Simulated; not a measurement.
`CCCCC` + CH₃NH₂ → `CCCCNC` + CH₄  (substitution at a C–C bond)

Program: an electronic-structure code. Geometries: PBE0-D4/def2-TZVP. ΔE: electronic, gas phase. CBS: MP2 limit from def2 TZ/QZ plus the TZ coupled-cluster correction, frozen cores. This one scheme is used for every species. DFT in def2-TZVPP. One conformer a species, not always the lowest.

```
             level  ΔE (kcal/mol)  difference from CCSD(T)/CBS
           ωB97X-V            1.8                         -0.8
            B2PLYP            2.4                         -0.2
              PBE0            2.8                          0.2
    MP2/def2-TZVPP            2.0                         -0.6
SCS-MP2/def2-TZVPP            2.2                         -0.4
   CCSD/def2-TZVPP            2.4                         -0.2
     HF/def2-QZVPP            3.5                          0.9
SCS-MP2/def2-QZVPP            2.7                          0.1
     MP2/CBS(def2)            2.6                          0.0
    CCSD/CBS(def2)            3.0                          0.4
       CCSD(T)/CBS            2.6                            0
```

Largest T1 diagnostic among the species: 0.009.

In def2-TZVPP, CCSD(T) changes the Hartree–Fock value by −1.4 kcal/mol (the triples alone add −0.4 kcal/mol) and MP2 changes it by −1.4 kcal/mol. The D4 term adds −1.2 kcal/mol with B3LYP and −0.7 kcal/mol with PBE0; it sums over pairs of atoms, weighted by their polarisabilities, and B3LYP, whose exchange is more repulsive, gets the larger term.

B3LYP here is the variant with VWN-RPA as its local correlation; programs differ in this.

CCSD(T)/CBS has its own doubt, a few kJ/mol and more with outer-core shells, so smaller differences from it don't rank the levels.

Wall times of runs on species here (5 to 19 atoms): PBE0-D4/def2-TZVPP single point (4 runs), 0.25 to 5.5 s each on 2 threads, plus one NVIDIA H100 GPU for 2 of the runs; CCSD(T)/def2-QZVPP single point, 4.8 s on 2 threads; PBE0-D4/def2-TZVP relaxation (4 runs), 0.85 to 22 s each on 2 threads, plus one NVIDIA H100 GPU for 2 of the runs; PBE0-D4/def2-TZVP vibrational analysis (2 runs), 1.7 to 25 s each on 2 threads. The processor was AMD EPYC 7R13 (where recorded). Some hosts and some GPUs were shared, and the program was a development build.
